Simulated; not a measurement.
Input for the program: R-CCSD(T)/def2-SVPD on Si2H6 (SMILES [SiH3][SiH3]) with ghost functions.

Input:
```yaml
crystal:
  periodic: [false, false, false]
  atoms:
    - {symbol: Si, position_ang: [1.16315445, -0.03481229, 4.12383303]}
    - {symbol: Si, position_ang: [-1.17685641, -0.13775131, 4.00677915]}
    - {symbol: H, position_ang: [1.62112904, 1.37322096, 4.04177714]}
    - {symbol: H, position_ang: [1.78409950, -0.80305550, 3.01928667]}
    - {symbol: H, position_ang: [1.62256984, -0.60785281, 5.41317455]}
    - {symbol: H, position_ang: [-1.76690265, 0.47809161, 5.22074761]}
    - {symbol: H, position_ang: [-1.62824115, -1.54782940, 3.92322964]}
    - {symbol: H, position_ang: [-1.68387835, 0.59194148, 2.82013200]}
basis:
  gaussian:
    orbitals: def2-SVPD
    ghost_atoms:
      - {symbol: Ge, position_ang: [0.01233141, 0.13777355, 0.04474913]}
      - {symbol: H, position_ang: [-1.31819227, 0.71739864, -0.45656267]}
      - {symbol: H, position_ang: [0.68985238, 1.14778768, 0.98215662]}
      - {symbol: H, position_ang: [0.93404062, -0.14895454, -1.15010930]}
      - {symbol: H, position_ang: [-0.25299990, -1.16594684, 0.81128662]}
magnetization: {spin_polarized: false}
correlation: {method: ccsd_t, electrons: outside_noble_gas}
scf: {lower_state_search: off}
```

Output:

```
WARN dft: RAYON_NUM_THREADS=1 ignored (pool sized by the plan → 1); use --threads N
Functional definition: HF
these checks for a lower state are left out or cut short: stability, starts, cluster_reference, orbital_swaps, neighbouring_geometries, increment
integrals: 0.51 GiB planned
1478 factors; integrals over basis functions are off by at most 9.8e-4 eV
mean field: 0.48 GiB planned
mean field evaluation 1: about -15813.2490 eV, gradient 1.3e1 eV
mean field evaluation 2: about -15813.2499 eV, gradient 1.3e1 eV
mean field evaluation 4: about -15814.2876 eV, gradient 6.4e-1 eV
mean field evaluation 8: about -15814.2911 eV, gradient 1.5e-4 eV
mean field -15814.29111262 eV, -581.1644790773 hartree, gradient 1.1e-6 eV, S^2 0.000000; 0 other end points of the search recorded, 0 dependent functions left out
10 core orbitals not correlated
reference -15814.29111262 eV, -581.1644790773 hartree; 7, 7 occupied and 149, 149 virtual orbitals, 1478 factors
second order -6.07090045 eV of doubles, -0.00000000 eV of singles
coupled cluster: 1.33 GiB planned
cycle   1  -7.11806295 eV  change    -1.0e0 eV  update   7.5e-2
cycle   2  -7.48257869 eV  change   -3.6e-1 eV  update   2.5e-2
cycle   3  -7.49495023 eV  change   -1.2e-2 eV  update   6.3e-3
cycle   4  -7.49182029 eV  change    3.1e-3 eV  update   2.2e-3
cycle   5  -7.49113790 eV  change    6.8e-4 eV  update   6.2e-4
cycle   6  -7.49106652 eV  change    7.1e-5 eV  update   1.6e-4
cycle   7  -7.49106563 eV  change    8.9e-7 eV  update   4.3e-5
cycle   8  -7.49107452 eV  change   -8.9e-6 eV  update   1.2e-5
perturbative correction -0.19011343 eV, -0.0069865398 hartree
Total energy: -15821.97230057 eV, -581.4467575280 hartree
Checks for a lower state left out: stability, starts, cluster_reference, orbital_swaps, neighbouring_geometries, increment
```

The run converged.

Cost: about 20 core-seconds (a rough figure).
